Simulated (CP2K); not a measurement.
# C4H6 (methylenecyclopropane): GFN1-xTB

What is the energy change on altering one bond length of C4H6 (methylenecyclopropane) at GFN1-xTB? 

The results are computed with CP2K 2026.2.

### 1 The molecule

C4H6 has 10 atoms, charge 0, and is taken as a singlet. As SMILES, `C=C1CC1`. The coordinates come from a PBE0-D4/def2-TZVP relaxation.

Bond lengths: C1–C2 1.314 Å, C2–C3 1.458 Å, C2–C4 1.458 Å, C3–C4 1.528 Å, C1–H5 1.085 Å, C1–H6 1.085 Å, C3–H7 1.085 Å, C3–H8 1.085 Å, C4–H9 1.085 Å, C4–H10 1.085 Å. Some angles: C1–C2–C3 148.4°, C1–C2–C4 148.4°, C3–C2–C4 63.2°, C2–C3–C4 58.4°, C2–C4–C3 58.4°, C2–C1–H5 121.2°, C2–C1–H6 121.2°, C2–C3–H7 118.7°, C2–C3–H8 118.7°, C4–C3–H7 117.7°.

### 2 A single-point energy at GFN1-xTB

The input, molecule.inp:

```
&GLOBAL
    PROJECT_NAME molecule
    RUN_TYPE ENERGY
    PRINT_LEVEL MEDIUM
&END GLOBAL

&FORCE_EVAL
    METHOD QUICKSTEP
    &DFT
        CHARGE 0
        MULTIPLICITY 1
        &QS
            METHOD XTB
            EPS_DEFAULT 1.0E-10
            &XTB
                GFN_TYPE 1
                CHECK_ATOMIC_CHARGES F
            &END XTB
        &END QS
        &POISSON
            PERIODIC NONE
            POISSON_SOLVER ANALYTIC
        &END POISSON
        &SCF
            SCF_GUESS ATOMIC
            EPS_SCF 1.0E-06
            MAX_SCF 50
            &OT ON
                MINIMIZER DIIS
                PRECONDITIONER FULL_SINGLE_INVERSE
            &END OT
            &OUTER_SCF
                EPS_SCF 1.0E-06
                MAX_SCF 10
            &END OUTER_SCF
        &END SCF
        &PRINT
            &MOMENTS
                PERIODIC F
                REFERENCE COM
                MAX_MOMENT 1
            &END MOMENTS
            &MO_CUBES
                NLUMO 5
                NHOMO -1
                WRITE_CUBE F
            &END MO_CUBES
            &HIRSHFELD OFF
            &END HIRSHFELD
        &END PRINT
    &END DFT
    &SUBSYS
        &CELL
            ABC [angstrom] 13.4 13.7 13.5
            PERIODIC NONE
        &END CELL
        &COORD
            SCALED T
            C    0.41226978   0.55935766   0.42831519
            C    0.48535560   0.51640803   0.47646111
            C    0.54706679   0.42988029   0.49066852
            C    0.56171754   0.52172190   0.55320556
            H    0.37212276   0.52197299   0.36975296
            H    0.38984888   0.63349562   0.44566630
            H    0.51441082   0.36650438   0.52638259
            H    0.60354366   0.41285839   0.43569815
            H    0.62787724   0.56539197   0.53956111
            H    0.53874664   0.51904307   0.63024704
        &END COORD
    &END SUBSYS
&END FORCE_EVAL
```

On the command line:

```
$ OMP_NUM_THREADS=1 cp2k.psmp -i molecule.inp > molecule.out 2>&1
```

What it wrote, shortened:

```text
CP2K| version string:                                       CP2K version 2026.2
[...]
 GLOBAL| Method name                                                        CP2K
[...]
 GLOBAL| Run type                                                         ENERGY
[...]
                             - Atoms:                                         10
[...]
                             - Spherical basis functions:                     28
[...]
 Number of electrons:                                                         22
[...]
     1 OT DIIS     0.80E-01    0.0     0.00754549       -11.6208814074 -1.16E+01
[...]
     9 OT DIIS     0.80E-01    0.0     0.00000020       -11.6218226694 -1.56E-10
  *** SCF run converged in     9 steps ***
[...]
 TB_DIPOLE| Moment [Debye]          0.23878844      -0.14344096       0.15857981
 TB_DIPOLE| Derivative [a.u.]       0.00000000       0.00000000       0.00000000
[...]
 ENERGY| Total FORCE_EVAL ( QS ) energy [hartree]            -11.621822669414204
[...]
```

It took 0.32 s on 1 thread of Arm Neoverse V2, shared host.

### 3 The distorted shape, same level

The input, job.inp:

```
&FORCE_EVAL
  METHOD QUICKSTEP
  &DFT
    &QS
      METHOD XTB
      EPS_DEFAULT 1.0E-10
      &XTB
        GFN_TYPE 1
        CHECK_ATOMIC_CHARGES F
      &END XTB
    &END QS
    &POISSON
      PERIODIC NONE
      POISSON_SOLVER ANALYTIC
    &END POISSON
    &SCF
      SCF_GUESS ATOMIC
      EPS_SCF 1.0E-06
      MAX_SCF 50
      &OT
        MINIMIZER DIIS
        PRECONDITIONER FULL_SINGLE_INVERSE
      &END OT
      &OUTER_SCF
        EPS_SCF 1.0E-06
        MAX_SCF 10
      &END OUTER_SCF
    &END SCF
    ! extra output
    &PRINT
      &MOMENTS
        PERIODIC F
        REFERENCE COM
        MAX_MOMENT 1
      &END MOMENTS
      &MO_CUBES
        NLUMO 5
        NHOMO -1
        WRITE_CUBE F
      &END MO_CUBES
      &HIRSHFELD OFF
      &END HIRSHFELD
    &END PRINT
  &END DFT
  ! structure
  &SUBSYS
    &CELL
      ABC 13.4 13.9 13.5
      PERIODIC NONE
    &END CELL
    &COORD
      SCALED T
      C    0.41226978   0.56787187   0.42831519
      C    0.48535560   0.52554022   0.47646111
      C    0.54706679   0.44025748   0.49066852
      C    0.56171754   0.53077763   0.55320556
      H    0.37212276   0.53102511   0.36975296
      H    0.38984888   0.64094309   0.44566630
      H    0.50461537   0.35905691   0.53709533
      H    0.60354366   0.42348050   0.43569815
      H    0.62787724   0.57381935   0.53956111
      H    0.53874664   0.52813734   0.63024704
    &END COORD
  &END SUBSYS
&END FORCE_EVAL
&GLOBAL
  PROJECT_NAME job
  RUN_TYPE ENERGY
  PRINT_LEVEL MEDIUM
&END GLOBAL
```

On the command line:

```
$ OMP_NUM_THREADS=1 cp2k.psmp -i job.inp -o job.out
```

What it wrote, shortened:

```text
CP2K| version string:                                       CP2K version 2026.2
[...]
 GLOBAL| Method name                                                        CP2K
[...]
 GLOBAL| Run type                                                         ENERGY
[...]
                             - Atoms:                                         10
[...]
                             - Spherical basis functions:                     28
[...]
 Number of electrons:                                                         22
[...]
     1 OT DIIS     0.80E-01    0.0     0.00779195       -11.5842017190 -1.16E+01
[...]
     9 OT DIIS     0.80E-01    0.0     0.00000055       -11.5851500451 -1.62E-10
  *** SCF run converged in     9 steps ***
[...]
 TB_DIPOLE| Moment [Debye]          0.24568942       0.04710514       0.09700704
 TB_DIPOLE| Derivative [a.u.]       0.00000000       0.00000000       0.00000000
[...]
 ENERGY| Total FORCE_EVAL ( QS ) energy [hartree]            -11.585150045124863
[...]
```

Run time: 0.32 s. Hardware: 1 thread of Arm Neoverse V2, shared host.

### 4 Outcome

At GFN1-xTB:

| quantity | value |
| --- | --- |
| first shape: total energy | -11.62182 Eh |
| first shape: dipole moment (from atomic charges alone) | 0.32 D |
| first shape: HOMO energy | -11.79 eV |
| first shape: dispersion energy | -6.82 kJ/mol |
| distorted shape: total energy | -11.58515 Eh |
| distorted shape: dipole moment (from atomic charges alone) | 0.27 D |
| distorted shape: HOMO energy | -11.82 eV |
| distorted shape: dispersion energy | -7.08 kJ/mol |
| energy change with the C3–H7 bond stretched from 1.085 to 1.411 Å | 0.998 eV |

What this shows: With the C3–H7 bond stretched from 1.085 to 1.411 Å the energy rises by 1.00 eV (23.0 kcal/mol). The first shape isn't relaxed at this level, so the change isn't measured from a minimum. The dipole (first shape) comes from point charges on the atoms alone, without atomic dipoles, so it is partial. The dipole (distorted shape) comes from point charges on the atoms alone, without atomic dipoles, so it is partial.
